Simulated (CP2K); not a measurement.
# One shape, several levels: C2H2Cl2 (SMILES Cl/C=C/Cl)

Wanted: a comparison of 3 runs (BLYP-D3(BJ)/DZVP-MOLOPT-SR-GTH, PBE/DZVP-MOLOPT-SR-GTH, PBE/def2-SVPD) of C2H2Cl2. 

The calculation is run with CP2K 2026.2.

## 1. Starting point

The species is C2H2Cl2 (6 atoms), meant as a singlet with charge 0. SMILES: `Cl/C=C/Cl`. The coordinates come from a PBE0-D4/def2-TZVP relaxation.

Bond lengths: Cl1–C2 1.714 Å, C2–C3 1.322 Å, C3–Cl4 1.714 Å, C2–H5 1.082 Å, C3–H6 1.082 Å. Angles: Cl1–C2–C3 121.7°, C2–C3–Cl4 121.7°, Cl1–C2–H5 114.9°, C3–C2–H5 123.4°, C2–C3–H6 123.4°, Cl4–C3–H6 114.9°.

## 2. The energy at BLYP-D3(BJ)/DZVP-MOLOPT-SR-GTH (core potential) (run 1)

The input, gas.inp:

```
&GLOBAL
 PROJECT_NAME gas
 RUN_TYPE ENERGY
 PRINT_LEVEL MEDIUM
&END

&FORCE_EVAL
 METHOD QUICKSTEP
 &DFT
  BASIS_SET_FILE_NAME BASIS_MOLOPT
  POTENTIAL_FILE_NAME GTH_POTENTIALS
  &QS
   METHOD GPW
   EPS_DEFAULT 1.0E-10
  &END
  &MGRID
   CUTOFF 400
   REL_CUTOFF 50
   NGRIDS 4
  &END
  &POISSON
   PERIODIC NONE
   POISSON_SOLVER WAVELET
  &END
  &SCF
   SCF_GUESS ATOMIC
   EPS_SCF 1.0E-06
   MAX_SCF 80
   ADDED_MOS 5
   &DIAGONALIZATION
    ALGORITHM STANDARD
   &END
   &MIXING
    METHOD DIRECT_P_MIXING
    ALPHA 0.4
   &END
  &END
  &XC
   &XC_FUNCTIONAL BLYP
   &END
   &VDW_POTENTIAL
    POTENTIAL_TYPE PAIR_POTENTIAL
    &PAIR_POTENTIAL
     TYPE DFTD3(BJ)
     PARAMETER_FILE_NAME dftd3.dat
     REFERENCE_FUNCTIONAL BLYP
     R_CUTOFF 15
    &END
   &END
  &END
  &PRINT
   &MOMENTS
    PERIODIC F
    REFERENCE COM
    MAX_MOMENT 1
   &END
   &MO ON
    ENERGIES T
    OCCUPATION_NUMBERS T
    NDIGITS 6
    &EACH
     QS_SCF 0
    &END
    ADD_LAST NUMERIC
   &END
   &HIRSHFELD OFF
   &END
  &END
 &END
 &SUBSYS
  &CELL
   ABC 13.5 13.5 13.5
   PERIODIC NONE
  &END
  &COORD
   Cl     8.476265     6.482265     7.980095
   C      7.363545     6.514855     6.676975
   C      6.136475     6.985145     6.822975
   Cl     5.023735     7.017745     5.519905
   H      7.744105     6.125035     5.742555
   H      5.755965     7.374965     7.757415
  &END
  &KIND Cl
   BASIS_SET DZVP-MOLOPT-SR-GTH-q7
   POTENTIAL GTH-BLYP-q7
  &END
  &KIND C
   BASIS_SET DZVP-MOLOPT-SR-GTH-q4
   POTENTIAL GTH-BLYP-q4
  &END
  &KIND H
   BASIS_SET DZVP-MOLOPT-SR-GTH-q1
   POTENTIAL GTH-BLYP-q1
  &END
 &END
&END
```

Started as:

```bash
$ OMP_NUM_THREADS=1 cp2k.psmp -i gas.inp -o gas.out
```

The log of the run:

```text
CP2K| version string:                                       CP2K version 2026.2
[...]
 GLOBAL| Method name                                                        CP2K
[...]
 GLOBAL| Run type                                                         ENERGY
[...]
 DFT| Spin restricted Kohn-Sham (RKS) calculation                            RKS
 DFT| Multiplicity                                                             1
[...]
 DFT| Charge                                                                   0
[...]
 FUNCTIONAL| BECKE88:
 FUNCTIONAL| LYP:
[...]
 QS| Method:                                                                 GPW
[...]
 QS| Density cutoff [a.u.]:                                                200.0
[...]
 QS| Relative density cutoff [a.u.]:                                        25.0
[...]
                             - Atoms:                                          6
[...]
                             - Spherical basis functions:                     62
[...]
 Number of electrons:                                                         24
[...]
     1 P_Mix/Diag. 0.40E+00    4.9     0.88607216       -42.0475957387 -4.20E+01
[...]
    14 DIIS/Diag.  0.70E-06    4.1     0.00000059       -42.3675589729 -4.08E-12
  *** SCF run converged in    14 steps ***
[...]
  Overlap energy of the core charge distribution:               0.00000189234852
  Self energy of the core charge distribution:                -96.95046162794534
  Core Hamiltonian energy:                                     24.92311919270784
  Hartree energy:                                              39.55029179060111
  Exchange-correlation energy:                                 -9.87924555203524
  Dispersion energy:                                           -0.01126466857034
  Total energy:                                               -42.36755897289343
[...]
                     Mulliken Population Analysis
 #  Atom  Element  Kind  Atomic population                           Net charge
       1     Cl       1          7.009375                             -0.009375
       2     C        2          4.051808                             -0.051808
       3     C        2          4.051812                             -0.051812
       4     Cl       1          7.009363                             -0.009363
       5     H        3          0.938822                              0.061178
       6     H        3          0.938821                              0.061179
 # Total charge                             24.000000                  0.000000
[...]
  Dipole moment [Debye]
    X= -0.6125306E-04 Y=  0.7385542E-05 Z= -0.8483755E-04  Total=      0.0001049
 ENERGY| Total FORCE_EVAL ( QS ) energy [hartree]            -42.367558972893434
[...]
```

Wall time 61 s (1 thread of Arm Neoverse V2, shared host); peak memory 1.9 GiB.

## 3. A single-point energy at PBE/DZVP-MOLOPT-SR-GTH (core potential) (run 2)

The input, calc.inp:

```
&GLOBAL
  PROJECT calc
  RUN_TYPE ENERGY
  PRINT_LEVEL MEDIUM
&END
&FORCE_EVAL
  METHOD QUICKSTEP
  &DFT
    BASIS_SET_FILE_NAME BASIS_MOLOPT
    POTENTIAL_FILE_NAME GTH_POTENTIALS
    CHARGE 0
    MULTIPLICITY 1
    ! Quickstep
    &QS
      METHOD GPW
      EPS_DEFAULT 1.0E-10
    &END
    &MGRID
      CUTOFF 400
      REL_CUTOFF 50
      NGRIDS 4
    &END
    &POISSON
      PERIODIC NONE
      POISSON_SOLVER WAVELET
    &END
    &SCF
      SCF_GUESS ATOMIC
      EPS_SCF 1.0E-06
      MAX_SCF 30
      &OT ON
        MINIMIZER CG
        PRECONDITIONER FULL_ALL
      &END
      &OUTER_SCF
        EPS_SCF 1.0E-06
        MAX_SCF 8
      &END
    &END
    ! functional
    &XC
      &XC_FUNCTIONAL PBE
      &END
    &END
    ! extra output
    &PRINT
      &MOMENTS
        PERIODIC F
        REFERENCE COM
        MAX_MOMENT 1
      &END
      &MO_CUBES
        NLUMO 1
        NHOMO -1
        WRITE_CUBE F
      &END
      &HIRSHFELD OFF
      &END
    &END
  &END
  ! atoms, cell and kinds
  &SUBSYS
    ! box in angstrom
    &CELL
      ABC [angstrom] 13.5 13.5 13.5
      PERIODIC NONE
    &END
    &COORD
      Cl     8.476265     6.482265     7.980095
      C      7.363545     6.514855     6.676975
      C      6.136475     6.985145     6.822975
      Cl     5.023735     7.017745     5.519905
      H      7.744105     6.125035     5.742555
      H      5.755965     7.374965     7.757415
    &END
    &KIND Cl
      BASIS_SET DZVP-MOLOPT-SR-GTH-q7
      POTENTIAL GTH-PBE-q7
    &END
    &KIND C
      BASIS_SET DZVP-MOLOPT-SR-GTH-q4
      POTENTIAL GTH-PBE-q4
    &END
    &KIND H
      BASIS_SET DZVP-MOLOPT-SR-GTH-q1
      POTENTIAL GTH-PBE-q1
    &END
  &END
&END
```

Started as:

```bash
$ OMP_NUM_THREADS=1 cp2k.psmp calc.inp > calc.out
```

The log of the run:

```text
CP2K| version string:                                       CP2K version 2026.2
[...]
 GLOBAL| Method name                                                        CP2K
[...]
 GLOBAL| Run type                                                         ENERGY
[...]
 DFT| Spin restricted Kohn-Sham (RKS) calculation                            RKS
 DFT| Multiplicity                                                             1
[...]
 DFT| Charge                                                                   0
[...]
 FUNCTIONAL| PBE:
 QS| Method:                                                                 GPW
[...]
 QS| Density cutoff [a.u.]:                                                200.0
[...]
 QS| Relative density cutoff [a.u.]:                                        25.0
[...]
                             - Atoms:                                          6
[...]
                             - Spherical basis functions:                     62
[...]
 Number of electrons:                                                         24
[...]
     1 OT CG       0.15E+00    5.1     0.16513168       -40.8700308696 -4.09E+01
[...]
    21 OT CG       0.74E-01    4.3     0.00000062       -42.4967046246 -3.76E-11
  *** SCF run converged in    21 steps ***
[...]
  Overlap energy of the core charge distribution:               0.00000195004552
  Self energy of the core charge distribution:                -96.91849936600106
  Core Hamiltonian energy:                                     24.83816896708326
  Hartree energy:                                              39.57941385832225
  Exchange-correlation energy:                                 -9.99579003402680
  Total energy:                                               -42.49670462457681
[...]
                     Mulliken Population Analysis
 #  Atom  Element  Kind  Atomic population                           Net charge
       1     Cl       1          6.987470                              0.012530
       2     C        2          4.086611                             -0.086611
       3     C        2          4.086616                             -0.086616
       4     Cl       1          6.987459                              0.012541
       5     H        3          0.925922                              0.074078
       6     H        3          0.925921                              0.074079
 # Total charge                             24.000000                  0.000000
[...]
  Dipole moment [Debye]
    X= -0.5371540E-04 Y=  0.2268619E-05 Z= -0.7812085E-04  Total=      0.0000948
[...]
 HOMO - LUMO gap [eV] :    4.650850
 ENERGY| Total FORCE_EVAL ( QS ) energy [hartree]            -42.496704624576815
[...]
```

It took 2.5 min on 1 thread of Arm Neoverse V2, shared host; peak memory 1.9 GiB.

## 4. A single-point energy at PBE/def2-SVPD (run 3)

The input, gas.inp:

```
&GLOBAL
  PROJECT gas
  RUN_TYPE ENERGY
  PRINT_LEVEL MEDIUM
&END

&FORCE_EVAL
  METHOD QUICKSTEP
  &DFT
    BASIS_SET_FILE_NAME ./def2_svpd.basis
    POTENTIAL_FILE_NAME POTENTIAL
    CHARGE 0
    MULTIPLICITY 1
    &QS
      METHOD GAPW
      EPS_DEFAULT 1.0E-10
    &END
    &MGRID
      CUTOFF 280
      REL_CUTOFF 50
      NGRIDS 4
    &END
    &POISSON
      PERIODIC NONE
      POISSON_SOLVER WAVELET
    &END
    &SCF
      SCF_GUESS ATOMIC
      EPS_SCF 1.0E-06
      MAX_SCF 50
      &OT ON
        MINIMIZER DIIS
        PRECONDITIONER FULL_ALL
      &END
      &OUTER_SCF
        EPS_SCF 1.0E-06
        MAX_SCF 5
      &END
    &END
    &XC
      &XC_FUNCTIONAL
        &GGA_X_PBE
        &END
        &GGA_C_PBE
        &END
      &END
    &END
    &PRINT
      &MOMENTS
        PERIODIC F
        REFERENCE COM
        MAX_MOMENT 1
      &END
      &MO_CUBES
        NLUMO 1
        NHOMO -1
        WRITE_CUBE F
      &END
      &LOWDIN ON
      &END
      &HIRSHFELD OFF
      &END
    &END
  &END
  &SUBSYS
    &CELL
      ABC [angstrom] 15.1 15.1 15.1
      PERIODIC NONE
    &END
    &COORD
      Cl     1.726250    -0.267740     1.230110
      C      0.613530    -0.235150    -0.073010
      C     -0.613540     0.235140     0.072990
      Cl    -1.726280     0.267740    -1.230080
      H      0.994090    -0.624970    -1.007430
      H     -0.994050     0.624960     1.007430
    &END
    &TOPOLOGY
      &CENTER_COORDINATES
      &END
    &END
    &KIND Cl
      BASIS_SET def2-SVPD
      POTENTIAL ALL
      LEBEDEV_GRID 194
      RADIAL_GRID 100
    &END
    &KIND C
      BASIS_SET def2-SVPD
      POTENTIAL ALL
      LEBEDEV_GRID 194
      RADIAL_GRID 100
    &END
    &KIND H
      BASIS_SET def2-SVPD
      POTENTIAL ALL
      LEBEDEV_GRID 194
      RADIAL_GRID 100
    &END
  &END
&END
```

Started as:

```bash
$ OMP_NUM_THREADS=1 cp2k.psmp -i gas.inp -o gas.out
```

The log of the run:

```text
CP2K| version string:                                       CP2K version 2026.2
[...]
 GLOBAL| Method name                                                        CP2K
[...]
 GLOBAL| Run type                                                         ENERGY
[...]
 DFT| Spin restricted Kohn-Sham (RKS) calculation                            RKS
 DFT| Multiplicity                                                             1
[...]
 DFT| Charge                                                                   0
[...]
 FUNCTIONAL| GGA_X_PBE:
[...]
 FUNCTIONAL| GGA_C_PBE:
[...]
 QS| Method:                                                                GAPW
[...]
 QS| Density cutoff [a.u.]:                                                140.0
[...]
 QS| Relative density cutoff [a.u.]:                                        25.0
[...]
                             - Atoms:                                          6
[...]
                             - Spherical basis functions:                    110
[...]
 Number of electrons:                                                         48
[...]
     1 OT DIIS     0.15E+00    3.8     0.28259923      -972.2732149322 -9.72E+02
[...]
     4 OT DIIS     0.15E+00    3.3     0.00000094      -996.9799651445 -1.32E-08
  *** SCF run converged in     4 steps ***
[...]
  Overlap energy of the core charge distribution:               0.00000817994252
  Self energy of the core charge distribution:               -458.73129394925974
  Core Hamiltonian energy:                                   -544.50997353050536
  Hartree energy:                                             123.32286101255657
  Exchange-correlation energy:                                -12.92630884764557
[...]
                     Mulliken Population Analysis
 #  Atom  Element  Kind  Atomic population                           Net charge
       1     Cl       1         17.379223                             -0.379223
       2     C        2          5.624576                              0.375424
       3     C        2          5.624522                              0.375478
       4     Cl       1         17.379239                             -0.379239
       5     H        3          0.996225                              0.003775
       6     H        3          0.996215                              0.003785
 # Total charge                             48.000000                  0.000000
[...]
  Dipole moment [Debye]
    X= -0.2583582E-04 Y=  0.3385620E-05 Z= -0.5726789E-04  Total=      0.0000629
[...]
 HOMO - LUMO gap [eV] :    4.604720
 ENERGY| Total FORCE_EVAL ( QS ) energy [hartree]           -996.979965144534162
[...]
```

It took 3 min on 1 thread of Arm Neoverse V2, shared host; peak memory 1.5 GiB.

## 5. The series

```csv
run,level,core potential,iteration cap,energy (Eh),dipole moment (D),HOMO energy (eV),LUMO energy (eV),wall time
1,BLYP-D3(BJ)/DZVP-MOLOPT-SR-GTH (core potential),GTH-BLYP,80,-42.367559,0.00,-5.82,-1.16,61 s
2,PBE/DZVP-MOLOPT-SR-GTH (core potential),GTH-PBE,30,-42.496705,0.00,-6.02,-1.37,2.5 min
3,PBE/def2-SVPD,none,50,-996.979965,0.00,-6.29,-1.69,3 min
```

## 6. Outcome

| quantity | value |
| --- | --- |
| run 3: total energy | -996.97997 Eh |
| run 3: dipole moment | 0.00 D |
| run 3: HOMO energy | -6.29 eV |
| run 3: LUMO energy | -1.69 eV |
| run 3: HOMO–LUMO gap | 4.60 eV |

**Reading.** The HOMO–LUMO gap runs from 4.60 eV (PBE/def2-SVPD) to 4.66 eV (BLYP-D3(BJ)/DZVP-MOLOPT-SR-GTH). The two ends differ in method and basis and core potential. Totals of different functionals can't be ranked against each other. Some runs of one species differ in core potentials or relativity; totals across that change don't compare. All runs together took 6.5 min, the longest 3 min.
